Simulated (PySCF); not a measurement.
**What builds the first ionisation energy along group 16**

Calculated with PySCF 2.14 from differences of total energies of unrestricted determinants, without spin-orbit coupling. Each column adds one step, in eV (sums use unrounded values): valence MP2, valence CCSD, valence triples, then the next inner shell at CCSD(T) (O 1s, S 2s 2p, Se 3s 3p 3d, Te 4s 4p 4d, Po 5s 5p 5d). References (NIST) marked * lie between the lowest fine-structure levels; the others compare directly ((s) semi-empirical, (t) theoretical).

| element | UHF | + MP2 | + CCSD | + (T) | + inner shell | sum | reference |
| --- | --- | --- | --- | --- | --- | --- | --- |
| O [He] 2s2 2p4 → [He] 2s2 2p3 (ANO-RCC-VTZP, spin-free X2C) | 12.033 | 1.255 | 0.050 | 0.038 | 0.007 | 13.383 | 13.608 |
| Se [Ar] 3d10 4s2 4p4 → [Ar] 3d10 4s2 4p3 (ANO-RCC-VTZP, spin-free X2C) | 8.546 | 0.680 | 0.121 | 0.032 | 0.036 | 9.416 | 9.635 |
| Te [Kr] 4d10 5s2 5p4 → [Kr] 4d10 5s2 5p3 (ANO-RCC-VTZP, spin-free X2C) | 7.771 | 0.595 | 0.119 | 0.023 | 0.085 | 8.593 | 8.749 |
| Po [Xe] 4f14 5d10 6s2 6p4 → [Xe] 4f14 5d10 6s2 6p3 (ANO-RCC-VTZP, spin-free X2C) | 7.296 | 0.657 | 0.121 | 0.028 | 0.128 | 8.231 | 8.418 * |

Estimate the missing row, S [Ne] 3s2 3p4 → [Ne] 3s2 3p3 (ANO-RCC-VTZP, spin-free X2C).

The calculation gives UHF 9.220; + MP2 0.736; + CCSD 0.117; + (T) 0.037; + inner shell 0.001; sum 10.111. The reference value is 10.336.

What remains against the references is mostly basis incompleteness and, for starred values, spin-orbit coupling.

These are valence bases, so the inner-shell step is incomplete.
